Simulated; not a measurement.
A made-up structure of C3H3O (charge -1), singlet:

O1  (-1.572, -0.943, 0.720)
C2  (-0.532, -0.511, 0.285)
C3  (0.799, -0.489, -0.158)
C4  (-0.096, 0.606, -0.098)
H5  (1.858, -0.880, -0.424)
H6  (0.074, 1.305, 0.755)
H7  (-0.530, 0.913, -1.079)
(Å)

It is relaxed with PBE-D4/def2-SVPD and then PBE0-D4/def2-TZVPD. Atoms count as bonded within 1.22 times the sum of their covalent radii (H–H: 0.88 Å). The end point is not checked to be a true minimum.

Question: Does its bonding change? (A judgement: the text doesn't fix the answer.)

Answer: The calculation gives: No: no bond forms or breaks.

Where it ends: The first stage lowers the energy by 2.18 eV in 7 steps. It ends as C₃H₃O ([O][C]1[CH][CH2]1), total charge -1:
```xyz
7
angstrom
O -1.5111 -1.2614 0.7676
C -0.5199 -0.6629 0.3130
C 0.7265 -0.5451 -0.1230
C -0.0642 0.7360 -0.1362
H 1.7013 -0.9514 -0.3572
H 0.1135 1.5238 0.6165
H -0.4461 1.1610 -1.0808
```

Labels in which every atom is bracketed show which atoms are joined, not bond orders.

For scale, one of the runs: PBE0-D4/def2-TZVPD relaxation, 178 basis functions, launched by `dft run in.yaml --threads 2 --pin off --events-out ev --progress --plain --max-ram 4352MiB`. Hardware: 2 CPU threads of an Arm Neoverse V2, shared host. Wall time about 22 s.
